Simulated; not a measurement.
## Computed against measured: atomisation enthalpy at 298 K

8 molecules with oxygen; the atomisation enthalpy at 298 K in kJ/mol, computed less measured. Shapes, held fixed at every level: PBE0-D4/def2-TZVP. Flexible molecules stand in one conformer, not always the lowest. Thermal terms are harmonic and unscaled (PBE0-D4/def2-TZVP); the spin-orbit lowering of the free atoms is taken from their spectra. Programs: an electronic-structure code. Measured values: Active Thermochemical Tables, CRC Handbook of Chemistry and Physics.

Levels: A = HF/def2-TZVPP; B = MP2/def2-SVP; C = MP2/def2-TZVPP; D = CCSD(T)/def2-SVP.

| molecule | from tabulated heats | A | B | C | D |
| --- | --- | --- | --- | --- | --- |
| CO (carbon monoxide) | 1077 | -357 | +5 | +23 | -43 |
| CO2 (carbon dioxide) | 1609 | -599 | +18 | +51 | -80 |
| CH3O (hydroxymethyl radical) | 1636 | -505 | -85 | -23 | -100 |
| HNO3 (peroxynitrous acid) | 1451 | -1048 | -118 | -1 | -188 |
| C2H6O (ethanol) | 3226 | -902 | -143 | -46 | -159 |
| C4H6O2 (gamma-butyrolactone) | 5040 | -1495 | -122 | -5 | -227 |
| C4H8O (SMILES C=COCC) | 5002 | -1383 | -176 | -55 | -221 |
| C5H10O (cyclopentanol) | 6256 | -1708 | -206 | -61 | -270 |

Task: Which level does best on this set, which worst, and which err to one side?

Result: 
```tsv
level	kind	mean error	mean absolute error	worst case
HF/def2-TZVPP	Hartree–Fock	-999.6	999.6	C5H10O
MP2/def2-SVP	perturbation theory	-103.4	109.1	C5H10O
MP2/def2-TZVPP	perturbation theory	-14.6	33.1	C5H10O
CCSD(T)/def2-SVP	coupled cluster or CI	-161.0	161.0	C5H10O
```

On this set MP2/def2-TZVPP has the smallest mean absolute error and HF/def2-TZVPP the largest. HF/def2-TZVPP is too low in 8 of 8; MP2/def2-SVP is too low in 6 of 8; MP2/def2-TZVPP is too low in 6 of 8; CCSD(T)/def2-SVP is too low in 8 of 8. For HF/def2-TZVPP and MP2/def2-SVP and CCSD(T)/def2-SVP the error grows with the size of the molecule. Hartree–Fock lacks correlation and underbinds. Correlated wave functions converge slowly with the basis. T1 is large for HNO3 (0.025), so single-reference values are less sure there. Open shells run unrestricted. The set is small.

Time and hardware: 24 timed runs behind this (inputs of 2 to 16 atoms) needed 0.15 s to 7.4 min of wall time each (median 8.5 s), on 2 to 4 threads of various AMD EPYC, Arm Neoverse and Intel Xeon processors (where recorded), plus one NVIDIA H100 GPU for 3 of the runs. Some hosts and some GPUs were shared with other jobs. The program was a development build.
